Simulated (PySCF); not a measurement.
# BH3O (SMILES BO): FCI/STO-6G

Aim: the vertical singlet–triplet gap of BH3O at FCI/STO-6G, from 2 runs. Input form: a Python script.

Program for the calculation: PySCF 2.14.0.

8 further runs of the same task are left out: 8 set aside as unsound or not needed.

**1. The system as given**

BH3O: 5 atoms, total charge 0, spin state singlet. SMILES: `BO`. The shape is that of a PBE0-D4/def2-TZVP optimisation.

Bond lengths: B1–O2 1.348 Å, B1–H3 1.196 Å, B1–H4 1.202 Å, O2–H5 0.961 Å. Angles: B1–O2–H5 113.5°, O2–B1–H3 116.8°, O2–B1–H4 120.7°, H3–B1–H4 122.5°.

**2. A single-point energy at FCI/STO-6G**

input.xyz

```xyz
5
BH3O
B     -0.226600    -0.352800     0.074700
O      0.413500     0.801800     0.345900
H     -0.820300    -0.865500     0.977800
H     -0.190600    -0.828900    -1.028100
H      0.874000     1.171800    -0.411700
```

calc.py

```python
# BO
from pyscf import gto, scf, mcscf
from pyscf import fci

mol = gto.Mole()
mol.atom = 'input.xyz'
mol.verbose = 4
mol.basis = 'sto-6g'
mol.max_memory = 1860
mol.build()

mf = scf.RHF(mol)
mf.conv_tol = 1e-10
mf.kernel()
if not mf.converged:
    mf = mf.newton().run(mf.mo_coeff, mf.mo_occ)

cas = mcscf.CASCI(mf, mf.mo_coeff.shape[-1] - 2, (mol.nelec[0] - 2, mol.nelec[1] - 2))  # full CI above the frozen core
cas.fcisolver = fci.direct_spin0.FCI(mol)  # even spin states alone
cas.kernel()
print('<S^2> = %.4f' % cas.fcisolver.spin_square(cas.ci, cas.ncas, cas.nelecas)[0])
energy = cas.e_tot
print(f'total energy: {energy:.8f} hartree')
```

The run is started by

```bash
$ OMP_NUM_THREADS=1 python calc.py
```

Output:

```text
PySCF version 2.14.0

[INPUT] num. atoms = 5
[INPUT] num. electrons = 16
[INPUT] charge = 0
[INPUT] spin (= nelec alpha-beta = 2S) = 0
[INPUT] symmetry False subgroup None
[INPUT] Mole.unit = angstrom
[INPUT] Symbol           X                Y                Z      unit          X                Y                Z       unit  Magmom
[INPUT]  1 B     -0.226600000000  -0.352800000000   0.074700000000 AA   -0.428211939826  -0.666695376747   0.141162541505 Bohr   0.0
[INPUT]  2 O      0.413500000000   0.801800000000   0.345900000000 AA    0.781401752508   1.515182406676   0.653656266487 Bohr   0.0
[INPUT]  3 H     -0.820300000000  -0.865500000000   0.977800000000 AA   -1.550142339981  -1.635557960811   1.847774204600 Bohr   0.0
[INPUT]  4 H     -0.190600000000  -0.828900000000  -1.028100000000 AA   -0.360181799342  -1.566393984652  -1.942827428665 Bohr   0.0
[INPUT]  5 H      0.874000000000   1.171800000000  -0.411700000000 AA    1.651620632870   2.214381072765  -0.778000245483 Bohr   0.0

nuclear repulsion = 30.4046879689809
number of shells = 9
number of NR pGTOs = 78
number of NR cGTOs = 13
basis = sto-6g
ecp = {}

******** <class 'pyscf.scf.hf.RHF'> ********
method = RHF
initial guess = minao
damping factor = 0
level_shift factor = 0
DIIS = <class 'pyscf.scf.diis.CDIIS'>
diis_start_cycle = 1
diis_space = 8
diis_damp = 0
SCF conv_tol = 1e-10
SCF conv_tol_grad = None
SCF max_cycles = 50
direct_scf = True
direct_scf_tol = 1e-13
Set gradient conv threshold to 1e-05
Initial guess from minao.
init E= -100.971970113008
  HOMO = -0.308144186371309  LUMO = 0.18188419647162  gap/eV = 13.33435
cycle= 1 E= -100.892778621149  delta_E= 0.0792  |g|= 0.401  |ddm|= 2.35
  HOMO = -0.336305833134895  LUMO = 0.293466094274589  gap/eV = 17.13697
cycle= 2 E= -100.945840415831  delta_E= -0.0531  |g|= 0.147  |ddm|= 0.66
  HOMO = -0.396281875300659  LUMO = 0.301031757900943  gap/eV = 18.97487
cycle= 3 E= -100.952280328034  delta_E= -0.00644  |g|= 0.0233  |ddm|= 0.182
  HOMO = -0.399207052154442  LUMO = 0.299700364013844  gap/eV = 19.01824
cycle= 4 E= -100.952546381772  delta_E= -0.000266  |g|= 0.00105  |ddm|= 0.0483
  HOMO = -0.398920964088801  LUMO = 0.299932502363701  gap/eV = 19.01677
cycle= 5 E= -100.952546985042  delta_E= -6.03e-07  |g|= 0.000278  |ddm|= 0.00198
  HOMO = -0.398968987020073  LUMO = 0.299856109949138  gap/eV = 19.01600
cycle= 6 E= -100.952547025902  delta_E= -4.09e-08  |g|= 5.46e-05  |ddm|= 0.00053
  HOMO = -0.398961193598777  LUMO = 0.299861536990888  gap/eV = 19.01594
cycle= 7 E= -100.952547028289  delta_E= -2.39e-09  |g|= 1.32e-05  |ddm|= 0.000136
  HOMO = -0.398959644137577  LUMO = 0.299859874371194  gap/eV = 19.01585
cycle= 8 E= -100.95254702845  delta_E= -1.6e-10  |g|= 1.67e-06  |ddm|= 4.36e-05
  HOMO = -0.398959521832411  LUMO = 0.299860371693833  gap/eV = 19.01586
cycle= 9 E= -100.952547028451  delta_E= -1.62e-12  |g|= 1.46e-07  |ddm|= 4.85e-06
  HOMO = -0.398959518329206  LUMO = 0.299860331797434  gap/eV = 19.01586
Extra cycle  E= -100.952547028452  delta_E= -1.99e-13  |g|= 5.56e-08  |ddm|= 3.05e-07
converged SCF energy = -100.952547028452

******** <class 'pyscf.mcscf.casci.CASCI'> ********
CAS (6e+6e, 11o), ncore = 2, nvir = 0
natorb = False
canonicalization = True
sorting_mo_energy = False
******** <class 'pyscf.fci.direct_spin0.FCISolver'> ********
max. cycles = 100
conv_tol = 1e-10
davidson only = False
linear dependence = 1e-14
level shift = 0.001
max iter space = 12
nroots = 1
pspace_size = 400
spin = None
Density matrix diagonal elements [1.99099966 1.97629354 1.98091474 1.97885053 1.95506584 1.97838522
 0.04727514 0.02538445 0.02387209 0.02196239 0.0209964 ]
CASCI converged
CASCI E = -101.063690994011  E(CI) = -37.4137950143636  S^2 = 0.0000000
<S^2> = 0.0000
total energy: -101.06369099 hartree
```

It took 2.8 s on 1 thread of Arm Neoverse V1, shared host; peak memory 0.16 GiB.

**3. The triplet**

input.py

```python
from pyscf import gto, scf, mcscf

mol = gto.M(
    atom='''
B     -0.428212    -0.666695     0.141163
O      0.781402     1.515182     0.653656
H     -1.550142    -1.635558     1.847774
H     -0.360182    -1.566394    -1.942827
H      1.651621     2.214381    -0.778000
''',
    verbose=3,
    unit='bohr',
    max_memory=1860,
    charge=0,
    spin=2,
    basis='sto-6g',
)

mf = scf.ROHF(mol)
mf.conv_tol = 1e-10
mf.kernel()
if not mf.converged:
    mf = mf.newton().run(mf.mo_coeff, mf.mo_occ)

cas = mcscf.CASCI(mf, mf.mo_coeff.shape[-1] - 2, (mol.nelec[0] - 2, mol.nelec[1] - 2))  # full CI above the frozen core
cas.fix_spin_(ss=2.0)
cas.kernel()
etot = cas.e_tot
print(f'total energy: {etot:.8f} hartree')
```

The run is started by

```bash
$ OMP_NUM_THREADS=1 python input.py
```

Output:

```text
converged SCF energy = -100.678144253741
CASCI E = -100.778092613144  E(CI) = -37.1281671343030  S^2 = 2.0000000
total energy: -100.77809261 hartree
```

It took 3.3 s on 1 thread of Arm Neoverse V1, shared host; peak memory 0.15 GiB.

**4. Results**

At FCI/STO-6G, 2 core orbitals frozen:

| quantity | value |
| --- | --- |
| singlet: total energy | -101.06369 Eh |
| singlet: dipole moment (Hartree–Fock density) | 1.54 D |
| singlet: HOMO energy (Hartree–Fock orbitals) | -10.86 eV |
| singlet: LUMO energy (Hartree–Fock orbitals) | 8.16 eV |
| singlet: HOMO–LUMO gap (Hartree–Fock orbitals) | 19.02 eV |
| singlet: correlation energy (2 core orbitals frozen) | -111.1 mEh |
| triplet: total energy | -100.77809 Eh |
| triplet: dipole moment (Hartree–Fock density) | 4.11 D |
| triplet: correlation energy (2 core orbitals frozen) | -99.9 mEh |
| vertical energy of the triplet above the singlet | 7.772 eV |

In words: At this shape the triplet lies 7.77 eV (179 kcal/mol) above the singlet. In a minimal basis such a difference can be off by several eV, whatever the method. Mulliken charges (singlet) of the mean-field density run from -0.37 on O2 to +0.31 on B1. Mulliken charges (triplet) of the mean-field density run from -0.12 on O2 to +0.33 on H5; they depend strongly on the basis.
